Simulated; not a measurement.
We consider zinc-blende AlAs, described by r²SCAN0 (plane waves, PAW).

Run with plane-wave cutoff 520 eV, 8×8×8 k mesh, Fermi–Dirac smearing 0.01 eV, scalar-relativistic PAW data made under PBE.

The cell has the measured lattice: a = b = c = 5.661 Å, α = β = γ = 90.00°.

Problem. What does this level give for the band gap, smallest direct gap on the k points sampled and width of the whole s-p valence band?

Solution. 
- band gap: 2.93 eV (on the SCF k mesh) (indirect)
- smallest direct gap on the k points sampled: 3.92 eV
- width of the whole s-p valence band: 13.45 eV

Note: cell and atoms aren't relaxed at this level (pressure -0.3 GPa).

Spin–orbit coupling is not included.

Computed values are for the static lattice.
